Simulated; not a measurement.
Scan of Al2H, doublet

Starting geometry (PBE0/def2-TZVP stationary point for this spin, not checked as a minimum):

```xyz
3

Al    0.0000    0.0000    0.3526
Al    0.0000    0.0000   -2.3244
H     0.0000    0.0000    1.9718
```

From there H3 moves along the line of the two atoms named below, all else staying in place; atoms are numbered as listed. Energies are in eV, counted from the starting geometry at the same level.

Basis 6-31G. Correlated methods freeze the noble-gas cores. Prefix R: restricted or restricted open-shell reference; prefix U: unrestricted. Active spaces: valence = (7e, 9o) chosen from the atoms' valence shells.

Unrestricted rows (U) aren't spin-pure: their determinants' ⟨S²⟩ exceeds S(S+1) by up to 1.03, so they mix in states of higher spin. Coupled cluster chose its determinant by a search with trial CCSD, here up to 0.05 eV above the lowest Hartree–Fock solution of its kind. For open shells CISD and CISDTQ are restricted-active-space CI with the open shells as a complete middle space. The determinant at some points fills πx and πy unequally, so it is a mixture of Σ and Δ, which weighs on every level built on one determinant. Runs in a small pair space aren't shown, since their orbitals change along the scan.

Full CI is exact within this basis and frozen core; it isn't the basis-set limit. The frozen core follows each run's orbitals, which can shift R against U totals by a few meV.

```
distance Al1-H3 (Å)  full CI  unpaired electrons (full CI)  error UCCSDT  error CISDTQ  error UCCSDT(Q)  error CASSCF (valence space)  error MRCISD+Q (valence space)  error MRCISD+Q(relaxed) (valence space)
              1.311    1.028                          1.11         0.000        -0.001            0.000                         0.005                           0.000                                    0.000
              1.478    0.217                          1.12         0.000        -0.001            0.000                         0.004                           0.000                                    0.000
              1.619    0.000                          1.12         0.000         0.000            0.000                         0.000                           0.000                                    0.000
              1.737    0.006                          1.13         0.000         0.001            0.000                        -0.004                           0.000                                    0.000
              1.995    0.313                          1.17         0.001         0.002            0.000                        -0.014                          -0.001                                    0.000
              2.271    0.782                          1.24         0.003         0.005            0.001                        -0.021                          -0.001                                    0.000
              2.548    1.223                          1.40         0.008         0.010            0.002                        -0.020                          -0.001                                   -0.001
              2.950    1.693                          1.86         0.015         0.034            0.005                        -0.014                          -0.001                                   -0.001
              3.588    2.020                          2.72         0.015         0.034            0.008                        -0.023                          -0.001                                   -0.001
              4.328    2.100                          3.05         0.006         0.034            0.006                        -0.035                          -0.003                                   -0.001
              5.455    2.118                          3.10        -0.001         0.034            0.000                        -0.039                          -0.005                                   -0.002
```

Unpaired electrons are Σ n²(2−n)² over natural occupations. Errors are those of relative energies. In total energy the starting point itself misses full CI by: UCCSDT 0.005, CISDTQ 0.007, UCCSDT(Q) 0.001, CASSCF (valence space) 0.517, MRCISD+Q (valence space) 0.003, MRCISD+Q(relaxed) (valence space) -0.003 eV.

Spread of the error over the points with a reference, to 5.455 Å (largest less smallest): MRCISD+Q(relaxed) (valence space) 0.002, MRCISD+Q (valence space) 0.005, UCCSDT(Q) 0.008, UCCSDT 0.016, CISDTQ 0.035, CASSCF (valence space) 0.045 eV.

MRCISD+Q(relaxed) (valence space) stays parallel to the reference within 0.002 eV over the points shown. MRCISD+Q (valence space) stays parallel to the reference within 0.005 eV over the points shown.

Run times: 270 timed runs behind this (inputs of 3 atoms) took 0.45 s to 1.9 min of wall time each (median 4.3 s), on one thread of Arm Neoverse V1. For example: CCSD(T)/6-31G (21 runs), 0.9 to 6.5 s each; PBE0/6-31G (11 runs), 1.9 to 19 s each; CCSDT(Q)/6-31G (20 runs), 2.7 to 18 s each; PBE/6-31G (11 runs), 3.3 to 11 s each; CCSDTQ/6-31G (22 runs), 15 s to 1.9 min each. Launch command: `dft run in.yaml --threads 1 --pin off --events-out ev --progress --plain --max-ram 2393MiB`. Each time covers all that its run computed. The hosts were shared, so the times are rough. The program was a development build.
